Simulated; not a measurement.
The first iterations of a band of C2H3NO2 (8 atoms, charge 0, multiplicity 1).

Level of theory: RKS PBE0/def2-SVPD.

```json
{
  "movable images": "7",
  "climbing image": "yes",
  "spring": "5.0 eV/Å²",
  "optimiser": "quadratic models (default)",
  "start path": "through a guess of the saddle point",
  "force threshold": "0.05 eV/Å",
  "iteration limit": "60",
  "end points": "as typed, not relaxed"
}
```

Initial state:

```xyz
8
Properties=species:S:1:pos:R:3
N -1.354 -0.177 1.461
C -0.592 -0.038 0.610
C 0.274 0.030 -0.342
O 1.022 1.217 -0.568
O 0.611 -1.080 -1.097
H -1.533 0.780 1.934
H 1.580 0.997 -1.294
H 0.085 -1.785 -0.761
```

Final state:

```xyz
8
Properties=species:S:1:pos:R:3
N -1.354 -0.177 1.461
C -0.592 -0.038 0.610
C 0.274 0.030 -0.342
O 1.022 1.217 -0.568
O 0.611 -1.080 -1.097
H -1.533 0.780 1.934
H -0.409 0.543 -1.020
H 0.085 -1.785 -0.761
```

| iteration | highest image above the first end (eV) | largest band force component (eV/Å) |
| --- | --- | --- |
| 1 | 2.863 | 8.032 |
| 2 | 2.022 | 3.874 |
| 3 | 2.022 | 3.997 |
| 4 | 2.022 | 3.993 |
| 5 | 2.022 | 2.604 |
| 6 | 2.022 | 2.056 |
| 7 | 2.022 | 1.048 |
| 8 | 2.022 | 2.445 |
| 9 | 2.022 | 2.207 |
| 10 | 2.022 | 0.940 |
| 11 | 2.022 | 2.572 |
| 12 | 2.022 | 0.562 |
| 13 | 2.022 | 3.152 |
| 14 | 2.022 | 0.700 |
| 15 | 2.022 | 0.688 |
| 16 | 2.022 | 1.506 |
| 17 | 2.022 | 0.430 |
| 18 | 2.022 | 0.788 |
| 19 | 2.022 | 0.315 |
| 20 | 2.022 | 0.359 |

Question: Does the band converge within its limit, and where does its top end?

Answer: The run ended unconverged. It ended after 60 iterations with the highest image 2.022 eV above the first end. The band didn't meet its force threshold, so its energies are provisional: the largest band force was still 0.93 eV/Å, and over the last iterations the top stayed at 2.02 eV. Neighbouring images lie up to 2.5 Å apart, so the band is torn or far too coarse. The end points aren't both relaxed to the band's threshold either. Inner images lie below an end point, which means an intermediate or an end that isn't the lowest structure nearby. The orbitals stay closed-shell, which can raise the energy where a bond breaks towards radicals; this wasn't checked here.

The run took 16 min on 2 threads of Arm Neoverse V1, with other jobs on the host, peak memory 0.31 GiB.
